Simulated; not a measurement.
# How the band gap of rhombohedral A7 Sb moves with the method

No measured gap is used here.

```json
[
 {"level (code)": "LDA+SOC", "value (eV)": "0.00", "cell (Å³/atom)": "30.20"},
 {"level (code)": "BLYP", "value (eV)": "0.00", "cell (Å³/atom)": "30.20"},
 {"level (code)": "PBE+SOC", "value (eV)": "0.00", "cell (Å³/atom)": "30.20"},
 {"level (code)": "PBEsol+SOC", "value (eV)": "0.00", "cell (Å³/atom)": "30.20"},
 {"level (code)": "r²SCAN+SOC", "value (eV)": "0.00", "cell (Å³/atom)": "30.20"},
 {"level (code)": "HSE06", "value (eV)": "0.00", "cell (Å³/atom)": "30.20"},
 {"level (code)": "PBE0", "value (eV)": "0.00", "cell (Å³/atom)": "30.20"},
 {"level (code)": "r²SCANh", "value (eV)": "0.00", "cell (Å³/atom)": "31.67"},
 {"level (code)": "Hartree–Fock", "value (eV)": "…", "cell (Å³/atom)": "60.66"}
]
```

Task: What belongs in the gaps?

Result: 
- Hartree–Fock, value (eV): 6.63

Computed values are for a static lattice. Spin–orbit coupling is included only where a level's name says +SOC; with heavier elements it mostly lowers gaps and can invert bands. A gap of zero means that the bands touch or overlap; how far they overlap is not shown.  HSE06, PBE0: the run warned that the count of filled bands differs between k points. r²SCANh, Hartree–Fock: the cell comes from a level without a dispersion term, which matters for the spacing of layers, chains or molecules. Values are at the measured cell (atoms relaxed with PBEsol); r²SCANh at the level's own equilibrium cell; Hartree–Fock at the level's own equilibrium cell, where the layers have drifted apart to about twice the measured volume, so its gap is that of nearly separate layers and not of bulk antimony. Cutoffs and k meshes differ between the levels. The program's density-functional and Hartree–Fock values are scalar-relativistic unless marked +SOC, with PAW data made under PBE.
